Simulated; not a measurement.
# Nudged elastic band run: CH$_{6}$B

Input file:

```yaml
crystal:
  periodic: [false, false, false]
  atoms:
    - { symbol: B, position_ang: [0.011387, -0.003478, -1.083031] }
    - { symbol: H, position_ang: [0.003099, -0.008193, 0.114395] }
    - { symbol: H, position_ang: [1.052423, -8.7e-05, -1.675905] }
    - { symbol: H, position_ang: [-1.021279, -0.000938, -1.690327] }
    - { symbol: C, position_ang: [-0.011726, 0.003219, 4.270276] }
    - { symbol: H, position_ang: [-0.593863, -0.906019, 4.310584] }
    - { symbol: H, position_ang: [1.064332, -0.047396, 4.184002] }
    - { symbol: H, position_ang: [-0.504272, 0.962793, 4.331508] }
magnetization:
  spin_polarized: true
  initial_magnetization: 1
basis:
  gaussian: { orbitals: def2-SVP }
hamiltonian:
  xc: hf
neb:
  order_check: false
  images: 7
  f_tol: 0.05
  max_iterations: 60
  final_atoms:
    - { symbol: B, position_ang: [0.01024068, -0.00130211, -1.67036321] }
    - { symbol: H, position_ang: [-0.0119161, 0.00014458, 2.67535918] }
    - { symbol: H, position_ang: [1.08331603, -0.00041214, -2.19470204] }
    - { symbol: H, position_ang: [-1.06037518, -0.00049168, -2.1997069] }
    - { symbol: C, position_ang: [-0.00660351, 0.00041954, 3.76502026] }
    - { symbol: H, position_ang: [-0.55990977, -0.86396511, 4.1315681] }
    - { symbol: H, position_ang: [1.02137102, -0.04791796, 4.12360882] }
    - { symbol: H, position_ang: [-0.47602218, 0.91342587, 4.13071779] }
  initial_path:
    images:
      - { positions_ang: [[0.011387, -0.003478, -1.083031], [0.003099, -0.008193, 0.114395], [1.052423, -8.7e-05, -1.675905], [-1.021279, -0.000938, -1.690327], [-0.011726, 0.003219, 4.270276], [-0.593863, -0.906019, 4.310584], [1.064332, -0.047396, 4.184002], [-0.504272, 0.962793, 4.331508]] }
      - { positions_ang: [[0.00883902, -0.00263988, -0.81227308], [0.00235334, -0.00614777, 0.44579632], [1.04735238, -0.0001033, -1.40548555], [-1.02317397, -0.00075163, -1.41668802], [-0.00902947, 0.00243899, 3.91520697], [-0.58702227, -0.89960998, 4.03797442], [1.05924481, -0.04785985, 3.94332316], [-0.49846285, 0.95457444, 4.05364778]] }
      - { positions_ang: [[0.00629105, -0.00180176, -0.54151515], [0.00160769, -0.00410255, 0.77719764], [1.04228177, -0.00011961, -1.13506609], [-1.02506895, -0.00056527, -1.14304905], [-0.00633294, 0.00165898, 3.56013794], [-0.58018154, -0.89320096, 3.76536483], [1.05415763, -0.04832371, 3.70264432], [-0.49265371, 0.94635587, 3.77578756]] }
      - { positions_ang: [[0.00374307, -0.00096363, -0.27075723], [0.00086203, -0.00205732, 1.10859896], [1.03721115, -0.00013591, -0.86464664], [-1.02696392, -0.0003789, -0.86941007], [-0.0036364, 0.00087897, 3.20506891], [-0.57334081, -0.88679194, 3.49275525], [1.04907044, -0.04878756, 3.46196548], [-0.48684456, 0.93813731, 3.49792733]] }
      - { positions_ang: [[0.0011951, -0.00012551, 6.9e-07], [0.00011638, -1.21e-05, 1.44000028], [1.03214053, -0.00015221, -0.59422718], [-1.02885889, -0.00019254, -0.5957711], [-0.00093987, 9.895e-05, 2.84999988], [-0.56650008, -0.88038292, 3.22014567], [1.04398325, -0.04925142, 3.22128664], [-0.48103542, 0.92991874, 3.22006711]] }
      - { positions_ang: [[0.0034565, -0.00041966, -0.41759028], [-0.00289174, 2.707e-05, 1.74884001], [1.04493441, -0.00021719, -0.99434589], [-1.03673796, -0.00026732, -0.99675505], [-0.00235578, 0.0001791, 3.07875498], [-0.5648525, -0.87627847, 3.44800127], [1.03833019, -0.04891805, 3.44686719], [-0.47978211, 0.92579553, 3.44772978]] }
      - { positions_ang: [[0.00571789, -0.00071381, -0.83518126], [-0.00589986, 6.624e-05, 2.05767973], [1.05772828, -0.00028218, -1.39446461], [-1.04461703, -0.00034211, -1.397739], [-0.00377169, 0.00025925, 3.30751007], [-0.56320492, -0.87217401, 3.67585688], [1.03267714, -0.04858469, 3.67244773], [-0.4785288, 0.92167231, 3.67539245]] }
      - { positions_ang: [[0.00797929, -0.00100796, -1.25277224], [-0.00890798, 0.00010541, 2.36651945], [1.07052216, -0.00034716, -1.79458332], [-1.0524961, -0.0004169, -1.79872295], [-0.0051876, 0.00033939, 3.53626517], [-0.56155735, -0.86806956, 3.90371249], [1.02702408, -0.04825133, 3.89802828], [-0.47727549, 0.91754909, 3.90305512]] }
      - { positions_ang: [[0.01024068, -0.00130211, -1.67036321], [-0.0119161, 0.00014458, 2.67535918], [1.08331603, -0.00041214, -2.19470204], [-1.06037518, -0.00049168, -2.1997069], [-0.00660351, 0.00041954, 3.76502026], [-0.55990977, -0.86396511, 4.1315681], [1.02137102, -0.04791796, 4.12360882], [-0.47602218, 0.91342587, 4.13071779]] }
```

Run as:

```bash
$ dft run input.yaml --threads 1 --pin off --max-ram 2048MiB --backend cpu --events-out ev --progress --plain --runs-dir out
```

Output, in part (warnings, iteration lines):

```
NEB end point (image 0): max|allowed force component| = 1.289e-2 eV/Å (the criterion of neb.relax_end_points is 1.000e-2)
NEB end point (image 8): max|allowed force component| = 1.809e-3 eV/Å (the criterion of neb.relax_end_points is 1.000e-2)
NEB iter   1: max|band force component| = 4.343e0 eV/Å  barrier→ = 1.3670 eV  barrier← = 1.2825 eV  Δτ_max = 0.2000 Å  (537 SCF iters)
NEB iter   2: max|band force component| = 1.673e0 eV/Å  barrier→ = 1.3877 eV  barrier← = 1.3032 eV  Δτ_max = 0.1875 Å  (292 SCF iters)
NEB iter   3: max|band force component| = 1.966e0 eV/Å  barrier→ = 1.2155 eV  barrier← = 1.1310 eV  Δτ_max = 0.1031 Å  (295 SCF iters)
NEB iter   4: max|band force component| = 3.088e0 eV/Å  barrier→ = 1.1234 eV  barrier← = 1.0389 eV  Δτ_max = 0.0509 Å  (307 SCF iters)
NEB iter   5: max|band force component| = 5.668e-1 eV/Å  barrier→ = 1.0493 eV  barrier← = 0.9648 eV  Δτ_max = 0.0984 Å  (288 SCF iters)
NEB iter   6: max|band force component| = 1.860e0 eV/Å  barrier→ = 0.8407 eV  barrier← = 0.7562 eV  Δτ_max = 0.0502 Å  (281 SCF iters)
NEB iter   7: max|band force component| = 1.731e0 eV/Å  barrier→ = 0.6948 eV  barrier← = 0.6103 eV  Δτ_max = 0.1003 Å  (287 SCF iters)
NEB iter   8: max|band force component| = 8.658e-1 eV/Å  barrier→ = 0.4956 eV  barrier← = 0.4111 eV  Δτ_max = 0.0499 Å  (288 SCF iters)
NEB iter   9: max|band force component| = 5.771e-1 eV/Å  barrier→ = 0.3974 eV  barrier← = 0.3129 eV  Δτ_max = 0.0998 Å  (270 SCF iters)
NEB iter  10: max|band force component| = 8.244e-1 eV/Å  barrier→ = 0.3270 eV  barrier← = 0.2425 eV  CI = image 4  Δτ_max = 0.1023 Å  (274 SCF iters)
NEB iter  11: max|band force component| = 1.275e0 eV/Å  barrier→ = 0.4814 eV  barrier← = 0.3969 eV  CI = image 4  Δτ_max = 0.1008 Å  (285 SCF iters)
NEB iter  12: max|band force component| = 1.586e0 eV/Å  barrier→ = 0.6597 eV  barrier← = 0.5752 eV  CI = image 4  Δτ_max = 0.2000 Å  (274 SCF iters)
NEB iter  13: max|band force component| = 2.486e0 eV/Å  barrier→ = 1.0305 eV  barrier← = 0.9460 eV  CI = image 4  Δτ_max = 0.2000 Å  (290 SCF iters)
NEB iter  14: max|band force component| = 3.368e0 eV/Å  barrier→ = 1.2341 eV  barrier← = 1.1496 eV  CI = image 4  Δτ_max = 0.2000 Å  (297 SCF iters)
NEB iter  15: max|band force component| = 1.543e0 eV/Å  barrier→ = 1.0824 eV  barrier← = 0.9979 eV  CI = image 4  Δτ_max = 0.2000 Å  (287 SCF iters)
NEB iter  16: max|band force component| = 9.594e-1 eV/Å  barrier→ = 0.9939 eV  barrier← = 0.9094 eV  CI = image 4  Δτ_max = 0.1978 Å  (283 SCF iters)
NEB iter  17: max|band force component| = 6.915e-1 eV/Å  barrier→ = 0.9069 eV  barrier← = 0.8224 eV  CI = image 4  Δτ_max = 0.1931 Å  (292 SCF iters)
NEB iter  18: max|band force component| = 5.498e-1 eV/Å  barrier→ = 0.8788 eV  barrier← = 0.7943 eV  CI = image 4  Δτ_max = 0.0839 Å  (286 SCF iters)
NEB iter  19: max|band force component| = 1.675e-1 eV/Å  barrier→ = 0.8787 eV  barrier← = 0.7942 eV  CI = image 4  Δτ_max = 0.2000 Å  (284 SCF iters)
NEB iter  20: max|band force component| = 4.394e-1 eV/Å  barrier→ = 0.8769 eV  barrier← = 0.7924 eV  CI = image 4  Δτ_max = 0.1008 Å  (259 SCF iters)
NEB iter  21: max|band force component| = 1.180e0 eV/Å  barrier→ = 0.8763 eV  barrier← = 0.7918 eV  CI = image 4  Δτ_max = 0.0498 Å  (292 SCF iters)
NEB iter  22: max|band force component| = 5.024e-1 eV/Å  barrier→ = 0.8757 eV  barrier← = 0.7912 eV  CI = image 4  Δτ_max = 0.1003 Å  (261 SCF iters)
NEB iter  23: max|band force component| = 1.318e-1 eV/Å  barrier→ = 0.8744 eV  barrier← = 0.7899 eV  CI = image 4  Δτ_max = 0.1901 Å  (243 SCF iters)
NEB iter  24: max|band force component| = 8.950e-1 eV/Å  barrier→ = 0.8727 eV  barrier← = 0.7882 eV  CI = image 4  Δτ_max = 0.1024 Å  (259 SCF iters)
NEB iter  25: max|band force component| = 2.995e-1 eV/Å  barrier→ = 0.8709 eV  barrier← = 0.7864 eV  CI = image 4  Δτ_max = 0.1995 Å  (263 SCF iters)
NEB iter  26: max|band force component| = 2.750e-1 eV/Å  barrier→ = 0.8696 eV  barrier← = 0.7851 eV  CI = image 4  Δτ_max = 0.0942 Å  (277 SCF iters)
NEB iter  27: max|band force component| = 9.656e-2 eV/Å  barrier→ = 0.8688 eV  barrier← = 0.7843 eV  CI = image 4  Δτ_max = 0.1914 Å  (276 SCF iters)
NEB iter  28: max|band force component| = 8.653e0 eV/Å  barrier→ = 1.3796 eV  barrier← = 1.2951 eV  CI = image 1  Δτ_max = 0.1008 Å  (246 SCF iters)
NEB iter  29: max|band force component| = 8.527e0 eV/Å  barrier→ = 1.3541 eV  barrier← = 1.2696 eV  CI = image 1  Δτ_max = 0.1984 Å  (251 SCF iters)
NEB iter  30: max|band force component| = 7.948e0 eV/Å  barrier→ = 1.0648 eV  barrier← = 0.9803 eV  CI = image 1  Δτ_max = 0.2000 Å  (269 SCF iters)
NEB iter  31: max|band force component| = 6.949e0 eV/Å  barrier→ = 0.8019 eV  barrier← = 0.7174 eV  CI = image 4  Δτ_max = 0.1981 Å  (263 SCF iters)
NEB iter  32: max|band force component| = 3.436e0 eV/Å  barrier→ = 0.6376 eV  barrier← = 0.5531 eV  CI = image 4  Δτ_max = 0.2000 Å  (266 SCF iters)
NEB iter  33: max|band force component| = 3.288e0 eV/Å  barrier→ = 0.7631 eV  barrier← = 0.6786 eV  CI = image 2  Δτ_max = 0.1039 Å  (268 SCF iters)
NEB iter  34: max|band force component| = 2.673e0 eV/Å  barrier→ = 0.6637 eV  barrier← = 0.5792 eV  CI = image 4  Δτ_max = 0.2000 Å  (252 SCF iters)
NEB iter  35: max|band force component| = 6.522e0 eV/Å  barrier→ = 0.8861 eV  barrier← = 0.8016 eV  CI = image 2  Δτ_max = 0.0993 Å  (256 SCF iters)
NEB iter  36: max|band force component| = 3.647e0 eV/Å  barrier→ = 0.7874 eV  barrier← = 0.7029 eV  CI = image 4  Δτ_max = 0.2000 Å  (262 SCF iters)
NEB iter  37: max|band force component| = 2.985e0 eV/Å  barrier→ = 1.0066 eV  barrier← = 0.9221 eV  CI = image 4  Δτ_max = 0.2000 Å  (254 SCF iters)
NEB iter  38: max|band force component| = 5.634e0 eV/Å  barrier→ = 1.6323 eV  barrier← = 1.5478 eV  CI = image 4  Δτ_max = 0.1007 Å  (280 SCF iters)
NEB iter  39: max|band force component| = 4.103e0 eV/Å  barrier→ = 1.3252 eV  barrier← = 1.2407 eV  CI = image 4  Δτ_max = 0.2000 Å  (284 SCF iters)
NEB iter  40: max|band force component| = 2.211e0 eV/Å  barrier→ = 0.9910 eV  barrier← = 0.9065 eV  CI = image 4  Δτ_max = 0.1929 Å  (261 SCF iters)
NEB iter  41: max|band force component| = 1.793e0 eV/Å  barrier→ = 0.9054 eV  barrier← = 0.8209 eV  CI = image 4  Δτ_max = 0.1884 Å  (276 SCF iters)
NEB iter  42: max|band force component| = 1.898e0 eV/Å  barrier→ = 1.0007 eV  barrier← = 0.9162 eV  CI = image 4  Δτ_max = 0.1339 Å  (272 SCF iters)
NEB iter  43: max|band force component| = 1.452e0 eV/Å  barrier→ = 0.9438 eV  barrier← = 0.8593 eV  CI = image 4  Δτ_max = 0.0717 Å  (270 SCF iters)
NEB iter  44: max|band force component| = 7.336e-1 eV/Å  barrier→ = 0.8754 eV  barrier← = 0.7909 eV  CI = image 4  Δτ_max = 0.1621 Å  (244 SCF iters)
NEB iter  45: max|band force component| = 3.102e0 eV/Å  barrier→ = 0.8735 eV  barrier← = 0.7890 eV  CI = image 4  Δτ_max = 0.0892 Å  (264 SCF iters)
NEB iter  46: max|band force component| = 6.900e-1 eV/Å  barrier→ = 0.8937 eV  barrier← = 0.8092 eV  CI = image 4  Δτ_max = 0.1633 Å  (249 SCF iters)
NEB iter  47: max|band force component| = 6.324e-1 eV/Å  barrier→ = 0.8869 eV  barrier← = 0.8024 eV  CI = image 4  Δτ_max = 0.0888 Å  (239 SCF iters)
NEB iter  48: max|band force component| = 1.425e-1 eV/Å  barrier→ = 0.8816 eV  barrier← = 0.7971 eV  CI = image 4  Δτ_max = 0.1526 Å  (248 SCF iters)
NEB iter  49: max|band force component| = 7.980e-1 eV/Å  barrier→ = 0.8799 eV  barrier← = 0.7954 eV  CI = image 4  Δτ_max = 0.0771 Å  (237 SCF iters)
NEB iter  50: max|band force component| = 1.414e0 eV/Å  barrier→ = 0.8786 eV  barrier← = 0.7941 eV  CI = image 4  Δτ_max = 0.0388 Å  (228 SCF iters)
NEB iter  51: max|band force component| = 3.904e-1 eV/Å  barrier→ = 0.8774 eV  barrier← = 0.7929 eV  CI = image 4  Δτ_max = 0.0767 Å  (234 SCF iters)
NEB iter  52: max|band force component| = 7.639e-1 eV/Å  barrier→ = 0.8758 eV  barrier← = 0.7913 eV  CI = image 4  Δτ_max = 0.0382 Å  (257 SCF iters)
NEB iter  53: max|band force component| = 4.298e-1 eV/Å  barrier→ = 0.8737 eV  barrier← = 0.7892 eV  CI = image 4  Δτ_max = 0.0384 Å  (255 SCF iters)
NEB iter  54: max|band force component| = 1.033e-1 eV/Å  barrier→ = 0.8715 eV  barrier← = 0.7870 eV  CI = image 4  Δτ_max = 0.0750 Å  (263 SCF iters)
NEB iter  55: max|band force component| = 2.257e-1 eV/Å  barrier→ = 0.8701 eV  barrier← = 0.7856 eV  CI = image 4  Δτ_max = 0.0388 Å  (251 SCF iters)
NEB iter  56: max|band force component| = 1.014e-1 eV/Å  barrier→ = 0.8692 eV  barrier← = 0.7847 eV  CI = image 4  Δτ_max = 0.0745 Å  (274 SCF iters)
NEB iter  57: max|band force component| = 9.087e-1 eV/Å  barrier→ = 0.8686 eV  barrier← = 0.7841 eV  CI = image 4  Δτ_max = 0.0385 Å  (280 SCF iters)
NEB iter  58: max|band force component| = 7.176e-1 eV/Å  barrier→ = 0.8683 eV  barrier← = 0.7838 eV  CI = image 4  Δτ_max = 0.0385 Å  (238 SCF iters)
NEB iter  59: max|band force component| = 5.278e-1 eV/Å  barrier→ = 0.8681 eV  barrier← = 0.7836 eV  CI = image 4  Δτ_max = 0.0381 Å  (276 SCF iters)
NEB iter  60: max|band force component| = 2.388e-1 eV/Å  barrier→ = 0.8680 eV  barrier← = 0.7835 eV  CI = image 4  Δτ_max = 0.0388 Å  (241 SCF iters)
Error: NEB band did not converge after 60 iterations: max|band force component| = 2.39e-1 eV/Å (threshold 5.0e-2); raise `neb.max_iterations` in a new run, which can start from the last band evaluated (`neb.initial_path`, with `crystal.atoms` and `neb.final_atoms` set to its first and last images), …
```

It did not converge within its limit. The band didn't meet its force threshold, so its energies are provisional: the largest band force was still 0.24 eV/Å, and over the last iterations the top stayed at 0.87 eV. Inner images lie below an end point, which means an intermediate or an end that isn't the lowest structure nearby.

Final band (atoms are numbered from 1 in the order of the input):

| image | path coordinate (Å) | energy (kJ/mol) | B1–H2 (Å) | H2–C5 (Å) |
| --- | --- | --- | --- | --- |
| 0 | 0.00 | 0.0 | 1.20 | 4.16 |
| 1 | 1.58 | -0.1 | 1.20 | 4.35 |
| 2 | 3.14 | -2.2 | 1.20 | 4.11 |
| 3 | 4.70 | -2.9 | 1.20 | 3.10 |
| 4 | 6.27 | 83.7 | 1.27 | 1.33 |
| 5 | 7.82 | 10.5 | 2.60 | 1.09 |
| 6 | 9.38 | 8.0 | 3.74 | 1.09 |
| 7 | 10.93 | 8.2 | 4.18 | 1.09 |
| 8 | 12.49 | 8.2 | 4.35 | 1.09 |

Time of the run: 3.6 min on 1 thread of Arm Neoverse V1, with other jobs on the host, peak memory 0.12 GiB.
